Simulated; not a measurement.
in.yaml

```yaml
crystal:
  periodic: [false, false, false]
  atoms:
    - {symbol: Si, position_ang: [-0.206553, 0.000001, 1.201119]}
    - {symbol: B, position_ang: [0.214989, -0.000003, -3.528011]}
    - {symbol: H, position_ang: [1.724750, -2.932616, 2.186285]}
    - {symbol: H, position_ang: [1.724753, 2.932619, 2.186280]}
basis:
  gaussian: {orbitals: cc-pVDZ}
magnetization: {spin_polarized: false, initial_magnetization: 1}
correlation: {method: bccd_t, electrons: outside_noble_gas}
```

```sh
$ dft run in.yaml --threads 1 --pin off --events-out ev --progress --plain --max-ram 2393MiB
```

(1) Roughly how long does this take on 1 thread of Intel Xeon 6975P-C, shared host, and how much host memory?

```
408 factors; integrals over basis functions are off by at most 3.2e-4 eV
mean field evaluation 1: about -8543.1624 eV, gradient 1.7e1 eV
mean field evaluation 2: about -8543.1705 eV, gradient 1.7e1 eV
mean field evaluation 4: about -8543.3222 eV, gradient 1.9e1 eV
mean field evaluation 8: about -8547.5426 eV, gradient 1.5e0 eV
mean field evaluation 16: about -8547.6106 eV, gradient 1.6e-1 eV
mean field evaluation 32: about -8548.9216 eV, gradient 1.6e-3 eV
mean field evaluation 64: about -8547.6152 eV, gradient 4.3e-3 eV
mean field evaluation 96: about -8547.0433 eV, gradient 1.4e0 eV
mean field evaluation 128: about -8548.6905 eV, gradient 1.3e-3 eV
mean field evaluation 160: about -8548.6905 eV, gradient 7.6e-5 eV
...
cycle  52  -9.41556638 eV  change   -2.7e-5 eV  update   3.1e-5
cycle  53  -9.41555203 eV  change    1.4e-5 eV  update   2.2e-5
cycle  54  -9.41555162 eV  change    4.2e-7 eV  update   1.7e-5
cycle  55  -9.41557147 eV  change   -2.0e-5 eV  update   1.3e-5
cycle  56  -9.41556986 eV  change    1.6e-6 eV  update   1.2e-5
cycle  57  -9.41557192 eV  change   -2.1e-6 eV  update   1.1e-5
cycle  58  -9.41556748 eV  change    4.4e-6 eV  update   9.9e-6
cycle  59  -9.41556725 eV  change    2.3e-7 eV  update   9.2e-6
cycle  60  -9.41556503 eV  change    2.2e-6 eV  update   8.5e-6
cycle  61  -9.41556224 eV  change    2.8e-6 eV  update   7.9e-6
perturbative correction -0.05654547 eV, -0.0020780077 hartree
WARN: the results are in doubt because among natural orbitals the method converges to other amplitudes
Total energy: -8558.16262822 eV, -314.5066756562 hartree
In doubt: among natural orbitals the method converges to other amplitudes
```

Answers

(1) 41 s wall and 0.21 GiB.
